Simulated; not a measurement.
An input meant for the cluster B2F (charge 0, doublet; with a point charge).

```yaml
crystal:
  periodic: [false, false, false]
  atoms:
    - {symbol: B, position_ang: [-0.152483, -0.017738, 0.045834]}
    - {symbol: B, position_ang: [0.683741, -0.607174, -1.133244]}
    - {symbol: F, position_ang: [-0.531258, 0.624913, 1.087420]}
basis:
  gaussian: {orbitals: def2-SVPD, final_grid: {core_spheres: 5, valence_spheres: 4, degree: 11}, point_charges: [{charge: -1.00, position_ang: [3.572, -0.452, -0.207]}]}
total_charge: -3
magnetization: {spin_polarized: true, initial_magnetization: 0}
hamiltonian: {xc: {name: SPW92}}
accuracy: high
scf: {lower_state_search: light}
output: {forces: true}
```

```sh
$ dft run in.yaml --threads 4 --pin off --events-out ev --progress --plain --max-ram 3916MiB
```

It prints (some lines left out):

```
Functional definition: SPW92
1169 factors; integrals over basis functions are off by at most 3.3e-9 eV
mean field evaluation 1: about -3533.3566 eV, gradient 1.6e2 eV
mean field evaluation 2: about -3401.5357 eV, gradient 2.9e2 eV
mean field evaluation 4: about -3806.6107 eV, gradient 1.8e2 eV
mean field evaluation 8: about -3909.1381 eV, gradient 1.3e2 eV
mean field evaluation 16: about -4007.3872 eV, gradient 3.6e-2 eV
mean field evaluation 32: about -4007.5717 eV, gradient 4.4e-2 eV
mean field evaluation 64: about -4007.5718 eV, gradient 3.6e-2 eV
mean field evaluation 96: about -4006.2739 eV, gradient 7.4e0 eV
mean field evaluation 128: about -4007.5413 eV, gradient 1.0e0 eV
mean field evaluation 160: about -4007.5197 eV, gradient 8.9e-1 eV
mean field -4007.57179381 eV, -147.2755469926 hartree, gradient 3.4e-8 eV, S^2 0.844599; 12 other end points of the search recorded, 0 dependent functions left out
reference -4007.57179436 eV, -147.2755470130 hartree; 11, 11 occupied and 52, 52 virtual orbitals, 1169 factors
Total energy: -4007.57179436 eV, -147.2755470130 hartree
Atom 0 at    -0.152483    -0.017738     0.045834 Å, force     0.201372    -0.181297    -0.705269 eV/Å
Atom 1 at     0.683741    -0.607174    -1.133244 Å, force    -0.354598    -0.833240    -1.499812 eV/Å
Atom 2 at    -0.531258     0.624913     1.087420 Å, force    -1.182212     1.026628     1.976364 eV/Å
Dipole moment:     0.876311     0.583106     1.114630 e Å
```

In this input the charge is far from what the species holds (-3 typed, 0 meant). Self-consistency was reached. The result belongs to that input, not to the species as meant.

A multiply charged anion in the gas phase is held together partly by the finite basis. The unrestricted singlet has broken spin symmetry (⟨S²⟩ up to 0.84).

Timing: the run behind this (3 atoms in its input) took 1.4 s (wall time) on 4 threads of Arm Neoverse V1. The host was shared, and the program was a development build.
